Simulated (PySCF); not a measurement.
From one molecule to another.

First species: C4H4F2.
Z-matrix (Å and degrees, GFN2-xTB geometry), rows numbered from 1:
```
F 
C   1  1.3307
C   2  1.3271  1  134.45
C   3  1.5114  2   93.05  1  -179.46
C   2  1.5038  1  129.96  3  -176.24
F   5  1.3681  2  116.70  1   -65.26
H   3  1.0717  2  134.92  1    -0.26
H   4  1.0877  3  114.77  2  -111.10
H   4  1.0880  3  116.05  2   118.72
H   5  1.0937  2  116.36  1    62.68
```

Second species: C₄H₄F₂.
Atom-mapped SMILES: `[CH:1]#[C:2][C:3]([CH3:4])([F:5])[F:6]` (hydrogens: H7 on C1; H8, H9, H10 on C4)

Structure used (GFN2-xTB), in Å, numbered top down from 1:
```xyz
10
C4H4F2 angstrom
C      2.276    0.369    0.303
C      1.158   -0.012    0.115
C     -0.197   -0.494   -0.133
C     -1.245    0.284    0.648
F     -0.281   -1.826    0.174
F     -0.474   -0.430   -1.473
H      3.251    0.715    0.477
H     -1.204    1.332    0.362
H     -2.229   -0.119    0.420
H     -1.047    0.186    1.712
```

Levels: PBE0/def2-SVPD for dipole moment, HOMO energy, LUMO energy, HOMO–LUMO gap, static isotropic polarisability and electronic spatial extent ⟨r²⟩ about the centre of nuclear charge; TDDFT PBE0/def2-SVPD for lowest singlet excitation; TDA PBE0/def2-SVPD for lowest triplet excitation (Tamm–Dancoff); GFN2-xTB for rotational constant A and rotational constant C. Geometries: GFN2-xTB. Each structure is a single optimised conformer of the isolated species, non-relativistic unless stated. Electronic properties by PySCF.

Values for the first species:

* Dipole moment: 2.47 D
* HOMO energy: -7.79 eV
* LUMO energy: -0.21 eV
* HOMO–LUMO gap: 7.58 eV
* Lowest singlet excitation: 6.95 eV
* Lowest triplet excitation (Tamm–Dancoff): 4.36 eV
* Static isotropic polarisability: 45.8 au
* Electronic spatial extent ⟨r²⟩ about the centre of nuclear charge: 502 bohr²
* Rotational constant A: 5.295 GHz
* Rotational constant C: 2.336 GHz

(1) Estimate the same properties for the second species, and the change in each.

Answers

(1) 
```csv
property,first,second,second less first
dipole moment,2.47 D,2.51 D,+0.04 D
HOMO energy,-7.79 eV,-8.82 eV,-1.03 eV
LUMO energy,-0.21 eV,-0.06 eV,+0.15 eV
HOMO–LUMO gap,7.58 eV,8.76 eV,+1.18 eV
lowest singlet excitation,6.95 eV,6.52 eV,-0.43 eV
lowest triplet excitation (Tamm–Dancoff),4.36 eV,5.26 eV,+0.90 eV
static isotropic polarisability,45.8 au,47.9 au,+2.1 au
electronic spatial extent ⟨r²⟩ about the centre of nuclear charge,502 bohr²,522 bohr²,+20 bohr²
rotational constant A,5.295 GHz,5.188 GHz,-0.107 GHz
rotational constant C,2.336 GHz,2.766 GHz,+0.430 GHz
```

On the first: The principal polarisabilities are 37.0, 47.7 and 52.7 au; their mean is the isotropic value. In wavenumbers S1 is 56100 cm⁻¹ (1 eV = 8065.54 cm⁻¹).

On the second: The polarisability is 7.10 Å³ as a volume (1 au = 0.148185 Å³), or 1.04 au for each of the 46 electrons.

Cost: of two timed runs behind this (TDDFT PBE0/def2-SVPD; inputs of 10 atoms), the shorter took 39 s of wall time and the longer 54 s, on one thread of Intel Xeon at 2.5 GHz. The hosts were shared with other jobs, which can slow a run.
